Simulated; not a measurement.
`OC(O)=CF` + H₂ → `O/C=C\F` + H₂O  (hydrogenolysis of a C–O bond)

Gas-phase electronic energies from the program, PBE0-D4/def2-TZVP geometries. CCSD(T)/CBS adds triple-zeta CCSD(T) − MP2 to the extrapolated MP2 energy (def2 sets, frozen cores). This one scheme is used for every species. One conformer a species, not always the lowest.

```json
{"species": "`OC(O)=CF`", "MP2/def2-SVP energy (Eh)": "-327.15833"}
{"species": "H₂", "MP2/def2-SVP energy (Eh)": "-1.15525"}
{"species": "`O/C=C\\F`", "MP2/def2-SVP energy (Eh)": "-252.17376"}
{"species": "H₂O", "MP2/def2-SVP energy (Eh)": "-76.16208"}
```

(1) Work out ΔE.

Largest T1 diagnostic among the species: 0.013.

## Answers

(1) ΔE = (-252.17376) + (-76.16208) − (-327.15833) − (-1.15525) = -0.02226 Eh = -58.4 kJ/mol. CCSD(T)/CBS gives -82.8 kJ/mol.

From PBE to PBE0 (25 % exact exchange), in def2-TZVPP and without D4, ΔE moves by −3.4 kJ/mol. The D4 term adds +4.2 kJ/mol with B3LYP and +2.2 kJ/mol with PBE0; it sums over pairs of atoms, weighted by their polarisabilities, and B3LYP, whose exchange is more repulsive, gets the larger term.

B3LYP here is the variant with VWN-RPA as its local correlation; programs differ in this.

Wall-clock times of runs on species here (2 to 8 atoms): PBE0-D4/def2-TZVPP single point (4 runs), 0.05 to 1.9 s each; PBE0-D4/def2-TZVP vibrational analysis (4 runs), 0.15 to 64 s each. They ran on 2 threads of Arm Neoverse V1 or Intel Xeon Platinum 8581C (where recorded). Some hosts were shared, and the program was a development build.
